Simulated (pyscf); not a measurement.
# Hydrogen abstraction: Cl–CH₂–CH₂–Cl (SMILES ClCCCl) + Cl• (SMILES [Cl]) -> Cl–CH•–CH₂–Cl (SMILES Cl[CH]CCl) + HCl (SMILES Cl)

Gas phase, doublet surface, charge 0. Bonds broken: C2–H5. Bonds formed: H5–Cl9. PySCF, gas phase, ωB97X-D3(BJ)/def2-SVP geometries.

Transition state (Å):

```xyz
9

Cl     0.9623     0.4927    -1.0973
C      0.1431     0.2694     0.4052
C     -1.1327    -0.5219     0.3469
Cl    -0.7892    -2.2394     0.0133
H     -0.2820     1.4586     0.7872
H      0.8349     0.0052     1.2160
H     -1.6498    -0.4514     1.3132
H     -1.7900    -0.1381    -0.4443
Cl    -1.0675     2.6217     1.3290
```

One imaginary mode, 1024i cm⁻¹; descent along it reached the two sides named.

```csv
bond,change,reactant side (Å),saddle,product side
C2–H5,breaks,1.105,1.319,3.0
H5–Cl9,forms,2.414,1.504,1.288
```

Electronic energies relative to the separated reactants (eV):

| level | barrier | reaction energy | reverse barrier |
|---|---|---|---|
| ωB97X-D3(BJ)/def2-TZVP | 0.07 | -0.09 | 0.17 |
| PBE/def2-TZVP | -0.38 | -0.33 | -0.05 |
| r²SCAN/def2-TZVP | -0.29 | -0.33 | 0.04 |
| B3LYP-D3(BJ)/def2-TZVP | -0.10 | -0.14 | 0.04 |
| PBE0-D3(BJ)/def2-TZVP | -0.16 | -0.20 | 0.04 |
| M06-2X/def2-TZVP | 0.09 | -0.07 | 0.16 |
| ωB97M-D3(BJ)/def2-TZVP | 0.11 | -0.10 | 0.21 |
| HF/def2-TZVP | 1.04 | +0.23 | 0.81 |

With ωB97M-D3(BJ)/def2-TZVP energies and thermal terms (ideal gas, 1 atm, RRHO with modes under 100 cm⁻¹ raised to 100, one conformer, R ln 2 for rigid chiral ones), in eV:

| T (K) | ΔH‡ | ΔG‡ | ΔH | ΔG |
|---|---|---|---|---|
| 298 | -0.09 | 0.21 | -0.27 | -0.40 |
| 600 | -0.08 | 0.52 | -0.25 | -0.54 |
| 900 | -0.06 | 0.81 | -0.25 | -0.68 |
| 1200 | -0.06 | 1.10 | -0.26 | -0.82 |

At PBE, r²SCAN, B3LYP-D3(BJ), PBE0-D3(BJ) this geometry lies under the reactants; that is no barrier but a single point on another level's saddle, and such a level's own saddle was not sought. At PBE this geometry also lies under the separated products, so these single points show no barrier in either direction. One saddle was located; it need not be the lowest between these sides. It is gauche about the C–C bond, while the separated Cl–CH₂–CH₂–Cl is the anti conformer, so the barriers include the cost of that rotation. The angle at the transferred H is 166°. Left out: orbital degeneracy and the spin-orbit lowering of Cl.
